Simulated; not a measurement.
Reactions of C$_{2}$H$_{5}$NO$_{2}$, SMILES `NC=C(O)O`.

Gas-phase electronic energies from the program, PBE0-D4/def2-TZVP geometries. CCSD(T)/CBS is the MP2 limit (def2-TZVPP, def2-QZVPP) plus CCSD(T) − MP2 in def2-TZVPP, frozen cores. This one scheme is used for every species, atoms too. For atomizations the MP2-based limit and the directly extrapolated one differ by several kJ/mol either way, and by 10 to 25 for some Ge, Se and Sn compounds, so smaller differences from it don't rank the levels. Double bonds are as drawn, so ΔE can hold a change between cis and trans. Functionals use def2-TZVPP. No spin–orbit coupling; open shells (•) take unrestricted orbitals. Spin–orbit coupling would lower the free atoms: a little for C, O. Each species was taken in one conformer, which may not be the lowest.

```csv
reaction,CCSD(T)/CBS(def2) (kcal/mol)
`NC=C(O)O` → `NC(=O)CO`,?
`NC=C(O)O` → `C=NC(O)O`,2.7
`NC=C(O)O` → `CN=C(O)O`,?
`NC=C(O)O` + CH₃OH → `COC=C(O)O` + NH₃,2.5
`NC=C(O)O` → `NC1OCO1`,13.4
`NC=C(O)O` → `N/C(O)=C\O`,?
`NC=C(O)O` → 2 C• + 5 H• + N• + 2 O•,945.1
`NC=C(O)O` + H–F → `OC(O)=CF` + NH₃,10.8
`NC=C(O)O` → `NCOC=O`,-13.0
`NC=C(O)O` + H–F → `N/C=C(\O)F` + H₂O,6.7
```

(1) Fill in the missing values. (Estimate.)

Largest T1 diagnostic: 0.015, for `NCOC=O`.

Results:

(1) The calculation gave: `NC=C(O)O` → `NC(=O)CO`: -20.3 kcal/mol; `NC=C(O)O` → `CN=C(O)O`: -9.9 kcal/mol; `NC=C(O)O` → `N/C(O)=C\O`: +4.4 kcal/mol.

Wall times of runs on species here (2 to 12 atoms): PBE0-D4/def2-TZVPP single point (14 runs), 0.15 to 3.1 s each; CCSD(T)/def2-TZVPP single point (14 runs), 0.25 s to 4.4 min each. They ran on 2 to 4 threads of various AMD EPYC, Arm Neoverse and Intel Xeon processors (where recorded). Some hosts were shared, so the times are rough. The program was a development build.
